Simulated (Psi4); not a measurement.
**CHNS (isothiocyanic acid) at PBE/def2-TZVP**

What is the vertical ionisation energy of CHNS (isothiocyanic acid) at PBE/def2-TZVP? 

The results are computed with Psi4 1.11.

### Step 1. The structure to begin with

CHNS has 4 atoms, charge 0, and is taken as a singlet. SMILES: `N=C=S`. The shape is that of a PBE0-D4/def2-TZVP optimisation.

Bond lengths: N1–C2 1.197 Å, C2–S3 1.563 Å, N1–H4 1.004 Å. Angles: N1–C2–S3 174.4°, C2–N1–H4 132.5°.

### Step 2. The energy at PBE/def2-TZVP

The input, job.json:

```json
{
  "schema_name": "qcschema_input",
  "schema_version": 1,
  "molecule": {
    "schema_name": "qcschema_molecule",
    "schema_version": 2,
    "symbols": ["N", "C", "S", "H"],
    "geometry": [-0.47256381, 1.19931468, -0.89813014, 0.57872863, -0.38964263, 0.32253845, 2.19752472, -2.33795026, 1.84310658, -2.30370843, 1.52825931, -1.2675149],
    "molecular_charge": 0,
    "molecular_multiplicity": 1,
    "fix_symmetry": "c1"
  },
  "driver": "energy",
  "model": {
    "method": "pbe",
    "basis": "def2-TZVP"
  },
  "keywords": {
    "puream": true,
    "e_convergence": 1e-09,
    "d_convergence": 1e-08,
    "scf_type": "pk",
    "dft_radial_points": 99,
    "dft_spherical_points": 590
  }
}
```

On the command line:

```bash
$ psi4 --qcschema job.json -n 1 --memory 2200MB
```

stdout:

```text
[...]
  Running in c1 symmetry.
[...]
  Nuclear repulsion =   80.201261349924096
[...]
  Multiplicity = 1
[...]
  Nalpha       = 15
  Nbeta        = 15
[...]
    Number of basis functions: 105
[...]
   @RKS iter   1:  -490.89774224478566    2.24947e-01   1.03264e-02 ADIIS/DIIS
[...]
   @RKS iter  13:  -491.41482455991695   -1.76215e-12   1.89866e-09 DIIS
[...]
    Orbital Energies [Eh]
    ---------------------
    Doubly Occupied:
       1A    -88.053322     2A    -14.016045     3A     -9.987626
       4A     -7.680506     5A     -5.701631     6A     -5.696491
       7A     -5.694732     8A     -0.878206     9A     -0.720935
      10A     -0.561867    11A     -0.409146    12A     -0.368512
      13A     -0.368286    14A     -0.249496    15A     -0.235460
[...]
  @RKS Final Energy:  -491.41482455991695
   => Energetics <=
    Nuclear Repulsion Energy =             80.2012613499240956
    One-Electron Energy =                -834.9426024232546979
    Two-Electron Energy =                 301.4132581946938103
    DFT Exchange-Correlation Energy =     -38.0867416812801025
    Empirical Dispersion Energy =           0.0000000000000000
    VV10 Nonlocal Energy =                  0.0000000000000000
    Total Energy =                       -491.4148245599169513
[...]
 Multipole Moments:
 ------------------------------------------------------------------------------------
     Multipole            Electronic (a.u.)      Nuclear  (a.u.)        Total (a.u.)
 ------------------------------------------------------------------------------------
 L = 1.  Multiply by 2.5417464519 to convert [e a0] to [Debye]
 Dipole X            :          0.9892687           -1.6999670           -0.7106983
 Dipole Y            :         -1.0566983            1.2503437            0.1936454
 Dipole Z            :          0.8327563           -1.0236483           -0.1908920
 Magnitude           :                                                    0.7609404
[...]
```

The result, in JSON:

```text
{
 "driver": "energy",
 "model": {
  "method": "pbe",
  "basis": "def2-TZVP"
 },
 "success": true,
 "return_result": -491.41482455991695,
 "properties": {
  "calcinfo_nbasis": 105,
  "calcinfo_nmo": 105,
  "calcinfo_nalpha": 15,
  "calcinfo_nbeta": 15,
  "calcinfo_natom": 4,
  "nuclear_repulsion_energy": 80.2012613499241,
  "return_energy": -491.41482455991695,
  "scf_one_electron_energy": -834.9426024232547,
  "scf_two_electron_energy": 301.4132581946938,
  "scf_xc_energy": -38.0867416812801,
  "scf_dipole_moment": [-0.7106982571499734, 0.19364543758369956, -0.19089196690511057],
  "scf_total_energy": -491.41482455991695,
  "scf_iterations": 13
 }
}
```

Wall time 10 s (1 thread of INTEL XEON PLATINUM 8581C at 2.10GHz (Emerald Rapids), shared host); peak memory 1 GiB.

### Step 3. The doublet cation

The input, chns.xyz:

```xyz
4
CHNS
N     -0.250070     0.634650    -0.475270
C      0.306250    -0.206190     0.170680
S      1.162880    -1.237190     0.975330
H     -1.219070     0.808720    -0.670740
```

The input, calc.py:

```python
import psi4

psi4.set_memory('2200 MB')
psi4.set_num_threads(1)
psi4.core.set_output_file('output.dat', False)

with open('chns.xyz') as f:
    atoms = ''.join(f.readlines()[2:])
mol = psi4.geometry('1 2\n' + atoms + 'symmetry c1\nno_reorient\nno_com')

options = {'basis': 'def2-TZVP', 'reference': 'uks', 'puream': True, 'e_convergence': 1e-09, 'd_convergence': 1e-08, 'scf_type': 'pk', 'dft_radial_points': 99, 'dft_spherical_points': 590, 'maxiter': 100}
psi4.set_options(options)

e, wfn = psi4.energy("PBE", return_wfn=True)
psi4.oeprop(wfn, "WIBERG_LOWDIN_INDICES", "QUADRUPOLE", "MAYER_INDICES", title="PBE")
print(f'total energy {e:.8f} hartree = {e * 27.211386:.5f} eV')
```

On the command line:

```bash
$ python calc.py
```

output.dat:

```text
[...]
  Running in c1 symmetry.
[...]
  Nuclear repulsion =   80.201261281549932
[...]
  Multiplicity = 2
[...]
  Nalpha       = 15
  Nbeta        = 14
[...]
    Number of basis functions: 105
[...]
   @UKS iter   1:  -490.63726470983642    4.85425e-01   8.96779e-03 ADIIS/DIIS
[...]
   @UKS iter  14:  -491.04896604720938   -5.22959e-12   8.75718e-09 DIIS
[...]
   @S^2 Observed:                7.600494577E-01
[...]
    Orbital Energies [Eh]
    ---------------------
    Alpha Occupied:
       1A    -88.387806     2A    -14.320784     3A    -10.264888
       4A     -8.009676     5A     -6.034591     6A     -6.028288
       7A     -6.021286     8A     -1.164047     9A     -1.026848
      10A     -0.832634    11A     -0.701280    12A     -0.659004
      13A     -0.641186    14A     -0.550169    15A     -0.530338
    Alpha Virtual:
      16A     -0.336984    17A     -0.321246    18A     -0.230426
      19A     -0.172623    20A     -0.123800    21A     -0.049630
      22A     -0.023574    23A     -0.013114    24A      0.002139
      25A      0.003037    26A      0.030555    27A      0.031194
[...]
  @UKS Final Energy:  -491.04896604720938
   => Energetics <=
    Nuclear Repulsion Energy =             80.2012612815499324
    One-Electron Energy =                -825.9934878260436335
    Two-Electron Energy =                 292.5145700329466081
    DFT Exchange-Correlation Energy =     -37.7713095356622759
    Empirical Dispersion Energy =           0.0000000000000000
    VV10 Nonlocal Energy =                  0.0000000000000000
    Total Energy =                       -491.0489660472093760
[...]
 Multipole Moments:
 ------------------------------------------------------------------------------------
     Multipole            Electronic (a.u.)      Nuclear  (a.u.)        Total (a.u.)
 ------------------------------------------------------------------------------------
 L = 1.  Multiply by 2.5417464519 to convert [e a0] to [Debye]
 Dipole X            :        -32.6105063           33.0211121            0.4106058
 Dipole Y            :         28.9924646          -29.8215979           -0.8291333
 Dipole Z            :        -23.2435355           23.8705102            0.6269747
 Magnitude           :                                                    1.1176567
 L = 2.  Multiply by 1.3450342976 to convert [e a0^2] to [Debye ang]
 Quadrupole XX       :        -96.8853599           86.1456874          -10.7396725
 Quadrupole XY       :         86.2352481          -91.0441729           -4.8089248
[...]
```

On the terminal:

```text
total energy -491.04896605 hartree = -13362.12296 eV
```

It took 20 s on 1 thread of INTEL XEON PLATINUM 8581C at 2.10GHz (Emerald Rapids), shared host; peak memory 1 GiB.

### Step 4. Outcome

Level: PBE/def2-TZVP.

```
                                          quantity          value
                        singlet CHNS: total energy  -491.41482 Eh
                       singlet CHNS: dipole moment         1.93 D
                         singlet CHNS: HOMO energy       -6.41 eV
                         singlet CHNS: LUMO energy       -1.98 eV
                       singlet CHNS: HOMO–LUMO gap        4.42 eV
                      doublet cation: total energy  -491.04897 Eh
doublet cation: HOMO energy (highest over α and β)      -14.14 eV
 doublet cation: LUMO energy (lowest over α and β)      -13.49 eV
                              doublet cation: ⟨S²⟩          0.760
vertical ionisation energy (to the doublet cation)       9.956 eV
```

In words: Removing an electron at fixed nuclei costs 9.96 eV (961 kJ/mol). −ε(HOMO) before ionisation, 6.41 eV, is 3.55 eV below this ionisation energy.
